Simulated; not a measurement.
Trial structure: CH3O (intended: SMILES C[O]), positions of C1 and O2 exchanged.

```xyz
5

C      1.2797    -0.2103    -0.0807
O     -0.0176    -0.0334     0.0073
H     -0.4023    -0.1041     1.0465
H     -0.2542     1.0163    -0.2879
H     -0.6055    -0.6685    -0.6853
```
Charge 0, spin multiplicity 2.

Describe the outcome of relaxing it with frozen-core CCSD(T)/def2-TZVP, unrestricted.

After 25 energy evaluations the energy has fallen by 84.8 kcal/mol and it ends as a complex of H2O + C + H (closest contact C1···O2 1.9 Å). Against the start: No longer counted as bonds: C1–O2 (1.31 → 1.88 Å), O2–H3 (1.11 → 3.94 Å). The end point (C1): very flat minimum (lowest mode 4 cm⁻¹; its symmetry is not resolved).

Final geometry:
```xyz
5

C      1.9927    -0.2538    -0.9203
O      0.2520     0.1572    -0.3319
H     -2.0441    -0.3233     2.8380
H      0.0648     0.9648    -0.8326
H     -0.2652    -0.5449    -0.7533
```

Another start of this set ends 156.0 kcal/mol lower at this level (the intended structure, SMILES C[O]; Cs). <S²> of the reference determinant is 1.78 against 0.75 for a pure state, so the energy is that of a mixture of spin states. Which piece holds the spin is not read from the run. Distances between the pieces and their soft modes are only loosely converged. Bonds are judged by distance (1.2 times the sum of covalent radii, 1.32 for bridging hydrogen, 1.5 where pieces are held stiffly; atoms across a flat four-ring of two O, N, S or halogen bridges, and doubly bridged s-block atoms, are not joined).
